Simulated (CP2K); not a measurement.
# C2F3 (trifluorovinyl radical): AM1

What is the vertical ionisation energy of C2F3 (trifluorovinyl radical) at AM1? 

Program for the calculation: CP2K 2026.2.

2 further runs of the same task are left out: 2 that didn't finish.

### Step 1. The structure to begin with

C2F3 has 5 atoms, charge 0, and is taken as a doublet. SMILES: `F[C]=C(F)F`. The coordinates come from a PBE0-D4/def2-TZVP relaxation.

Bond lengths: F1–C2 1.297 Å, C2–C3 1.311 Å, C3–F4 1.317 Å, C3–F5 1.311 Å. Angles: F1–C2–C3 129.8°, C2–C3–F4 124.9°, C2–C3–F5 123.2°, F4–C3–F5 111.9°.

### Step 2. A single-point energy at AM1

Input file calc.inp:

```
&GLOBAL
  PROJECT_NAME calc
  RUN_TYPE ENERGY
  PRINT_LEVEL MEDIUM
&END

&FORCE_EVAL
  METHOD QS
  &DFT
    MULTIPLICITY 2
    LSD T
    &QS
      METHOD AM1
      EPS_DEFAULT 1.0E-10
      &SE
        &COULOMB
          CUTOFF [angstrom] 50
          RC_RANGE [angstrom] 0
        &END
        &EXCHANGE
          CUTOFF [angstrom] 50
          RC_RANGE [angstrom] 0
        &END
      &END
    &END
    &POISSON
      PERIODIC NONE
      POISSON_SOLVER ANALYTIC
    &END
    &SCF
      SCF_GUESS ATOMIC
      EPS_SCF 1.0E-07
      MAX_SCF 50
      &OT
        MINIMIZER DIIS
        PRECONDITIONER FULL_SINGLE_INVERSE
      &END
      &OUTER_SCF
        EPS_SCF 1.0E-07
        MAX_SCF 8
      &END
    &END
    &PRINT
      &MOMENTS
        PERIODIC F
        REFERENCE COM
        MAX_MOMENT 1
      &END
      &MO_CUBES
        NLUMO 1
        NHOMO -1
        WRITE_CUBE F
      &END
      &HIRSHFELD OFF
      &END
    &END
  &END
  &SUBSYS
    &CELL
      ABC 13.4 14.4 14.5
      PERIODIC NONE
    &END
    &COORD
      SCALED T
      F    0.55322164   0.41560035   0.58592241
      C    0.54793955   0.49006632   0.53589759
      C    0.50066791   0.50458160   0.45804103
      F    0.44677836   0.44219757   0.41407759
      F    0.50193358   0.58439965   0.41461207
    &END
  &END
&END
```

Run with:

```sh
$ OMP_NUM_THREADS=1 cp2k.psmp -i calc.inp -o calc.out
```

Standard output:

```text
CP2K| version string:                                       CP2K version 2026.2
[...]
 GLOBAL| Method name                                                        CP2K
[...]
 GLOBAL| Run type                                                         ENERGY
[...]
                             - Atoms:                                          5
[...]
                             - Spherical basis functions:                     20
[...]
 Number of electrons:                                                         15
[...]
     1 OT DIIS     0.80E-01    0.0     0.20473662       -57.1326147209 -5.71E+01
[...]
    49 OT DIIS     0.80E-01    0.0     0.00000009       -62.8079306719 -6.52E-12
  *** SCF run converged in    49 steps ***
  Core-core repulsion energy [eV]:                           2108.34398257607654
  Core Hamiltonian energy [eV]:                             -2826.57914252660203
  Two-electron integral energy [eV]:                        -1981.71110159731029
  Electronic energy [eV]:                                   -3817.43469332525729
  Total energy [eV]:                                        -1709.09071074918074
  Atomic reference energy [eV]:                              1705.78176296522020
  Heat of formation [kcal/mol]:                               -76.30615469100350
[...]
 SE_DIPOLE| Moment [Debye]         -0.07022957       0.27918237      -0.27145632
 SE_DIPOLE| Derivative [a.u.]       0.00000000       0.00000000       0.00000000
 *** WARNING in qs_scf_post_se.F:140 :: Printing of MO cube files not ***
 *** implemented for Semi-Empirical method.                           ***
 ENERGY| Total FORCE_EVAL ( QS ) energy [hartree]            -62.807930671904927
[...]
```

It took 3.9 s on 1 thread of Intel Xeon at 2.70GHz, shared host; peak memory 0.19 GiB.

### Step 3. The singlet cation at the same level

Input file gas.inp:

```
&GLOBAL
  PROJECT gas
  RUN_TYPE ENERGY
  PRINT_LEVEL MEDIUM
&END GLOBAL

&FORCE_EVAL
  METHOD Quickstep
  &DFT
    CHARGE 1
    &QS
      METHOD AM1
      EPS_DEFAULT 1.0E-10
      &SE
        &COULOMB
          CUTOFF [angstrom] 50
          RC_RANGE [angstrom] 0
        &END COULOMB
        &EXCHANGE
          CUTOFF [angstrom] 50
          RC_RANGE [angstrom] 0
        &END EXCHANGE
      &END SE
    &END QS
    &POISSON
      PERIODIC NONE
      POISSON_SOLVER ANALYTIC
    &END POISSON
    &SCF
      SCF_GUESS ATOMIC
      EPS_SCF 1.0E-07
      MAX_SCF 50
      &OT
        MINIMIZER DIIS
        PRECONDITIONER FULL_SINGLE_INVERSE
      &END OT
      &OUTER_SCF
        EPS_SCF 1.0E-07
        MAX_SCF 8
      &END OUTER_SCF
    &END SCF
    &PRINT
      &MOMENTS
        PERIODIC F
        REFERENCE COM
        MAX_MOMENT 1
      &END MOMENTS
      &MO_CUBES
        NLUMO 1
        NHOMO -1
        WRITE_CUBE F
      &END MO_CUBES
      &HIRSHFELD OFF
      &END HIRSHFELD
    &END PRINT
  &END DFT
  &SUBSYS
    &CELL
      ABC 13.4 14.4 14.5
      PERIODIC NONE
    &END CELL
    &COORD
      SCALED T
      F    0.55322164   0.41560035   0.58592241
      C    0.54793955   0.49006632   0.53589759
      C    0.50066791   0.50458160   0.45804103
      F    0.44677836   0.44219757   0.41407759
      F    0.50193358   0.58439965   0.41461207
    &END COORD
  &END SUBSYS
&END FORCE_EVAL
```

Run with:

```sh
$ OMP_NUM_THREADS=1 cp2k.psmp gas.inp > gas.out
```

Standard output:

```text
CP2K| version string:                                       CP2K version 2026.2
[...]
 GLOBAL| Method name                                                        CP2K
[...]
 GLOBAL| Run type                                                         ENERGY
[...]
                             - Atoms:                                          5
[...]
                             - Spherical basis functions:                     20
[...]
 Number of electrons:                                                         28
[...]
     1 OT DIIS     0.80E-01    0.0     0.43665661       -56.6129506002 -5.66E+01
[...]
    49 OT DIIS     0.80E-01    0.0     0.00000005       -62.3872542473 -5.34E-12
  *** SCF run converged in    49 steps ***
  Core-core repulsion energy [eV]:                           2108.34398257607654
  Core Hamiltonian energy [eV]:                             -2758.26230646078557
  Two-electron integral energy [eV]:                        -2095.45039839300716
  Electronic energy [eV]:                                   -3805.98750565728960
  Total energy [eV]:                                        -1697.64352308121261
  Atomic reference energy [eV]:                              1705.78176296522020
  Heat of formation [kcal/mol]:                               187.67228498186273
[...]
 SE_DIPOLE| Moment [Debye]         -1.40722397       0.16711205      -2.33381418
 SE_DIPOLE| Derivative [a.u.]       0.00000000       0.00000000       0.00000000
 *** WARNING in qs_scf_post_se.F:140 :: Printing of MO cube files not ***
 *** implemented for Semi-Empirical method.                           ***
 ENERGY| Total FORCE_EVAL ( QS ) energy [hartree]            -62.387254247349986
[...]
```

It took 2.2 s on 1 thread of Intel Xeon at 2.70GHz, shared host; peak memory 0.19 GiB.

### Step 4. What came out

Level: AM1.

| quantity | value |
| --- | --- |
| doublet C2F3: total energy | -62.80793 Eh |
| doublet C2F3: dipole moment | 0.40 D |
| doublet C2F3: heat of formation | -76.3 kcal/mol |
| singlet cation: total energy | -62.38725 Eh |
| singlet cation: heat of formation | 187.7 kcal/mol |
| vertical ionisation energy (to the singlet cation) | 11.447 eV |

The vertical ionisation energy comes to 11.45 eV (1104 kJ/mol). Only the singlet of the ionised species was computed; a triplet could lie lower.
